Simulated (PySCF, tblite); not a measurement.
A complex of alane and acetonitrile

A gas-phase complex of alane and acetonitrile; neutral, singlet. The structure comes from a short search (6 tight-binding starts) and was relaxed by PBE0-D3(BJ)/def2-TZVPD; another way of binding may lie lower. No frequency run checks that it is a minimum.

Parts: 1 = alane ([AlH3]), atoms 1–4; 2 = acetonitrile (CC#N), atoms 5–10.

```xyz
10

Al   -0.155   -0.152   -0.209
H     1.194    0.676   -0.450
H    -0.051   -1.499    0.648
H    -1.524    0.673   -0.127
C    -0.641   -2.009   -4.398
C    -0.490   -1.426   -3.088
N    -0.372   -0.959   -2.051
H    -0.578   -3.097   -4.326
H    -1.612   -1.731   -4.813
H     0.150   -1.645   -5.056
```
Atoms count from 1 in this order.

```json
{"contact": "Al1···N7", "kind (by geometry)": "bond", "distance (Å)": "2.023", "angle (°)": "-"}
```

The parts are joined by the bond Al1–N7, so these are energies of forming such bonds; deforming the relaxed parts to their shape in the adduct costs 4.1 kcal/mol, which the interaction energies leave out.

Interaction energies are complex less parts, with the parts frozen as they stand in it; counterpoise-corrected, in kcal/mol (PySCF). The CCSD(T) estimate is Hartree-Fock/aug-cc-pVQZ, plus the MP2 correlation part extrapolated as X⁻³ from aug-cc-pVTZ and aug-cc-pVQZ, plus CCSD(T) less MP2 in aug-cc-pVDZ; noble-gas cores are frozen. It isn't the exact limit.

Problem. How strongly do the parts interact, level by level?

Solution. 
```json
{"level": "Hartree-Fock/aug-cc-pVQZ", "interaction": "-22.45", "superposition error removed": "-"}
{"level": "wB97M-D3(BJ)/def2-TZVPD", "interaction": "-25.27", "superposition error removed": "-0.19"}
{"level": "PBE0-D3(BJ)/def2-TZVPD", "interaction": "-27.27", "superposition error removed": "-0.18"}
{"level": "MP2/aug-cc-pVQZ", "interaction": "-26.43", "superposition error removed": "-0.40"}
{"level": "CCSD(T), estimated basis limit", "interaction": "-25.72", "superposition error removed": "-"}
```

Problem. What holds them together? Decompose the wB97M-D3(BJ)/def2-TZVPD energy: frozen parts, their antisymmetrised product, then relaxation.

Solution. electrostatic -45.4, Pauli repulsion +50.0, orbital relaxation -28.8, dispersion correction -1.3 kcal/mol, which sum to the value before the counterpoise correction; the Pauli term holds the exchange-correlation of the frozen density too. Of the attraction, 60 % is electrostatic, 38 % is orbital relaxation, 2 % is dispersion correction.

The parts were also relaxed and run alone, at the levels used for the complex: shieldings by PBE0/pcSseg-2; core levels by delta-SCF with SCAN, pcX-2 on the ionised atom and pcseg-1 elsewhere, spin-free X2C (2p3/2 is the spin-free 2p value less a third of a first-order spin-orbit splitting).

Values alone: shielding of Al1 (ppm): 277.7; shielding of N7 (ppm): -34.6; Al1 2p3/2 core level (eV): 81.02; N7 1s core level (eV): 405.32.

Problem. What does binding change?

Solution. 
```
                 property   alone  in the complex  change
   shielding of Al1 (ppm)   277.7           441.2  +163.5
    shielding of N7 (ppm)   -34.6            19.8   +54.5
Al1 2p3/2 core level (eV)   81.02           78.79   -2.23
    N7 1s core level (eV)  405.32          406.68   +1.35
```

The core-hole state of N7 is spin-contaminated (⟨S²⟩ 0.84 against 0.75 for a pure doublet), so that value and differences from it are less sure.
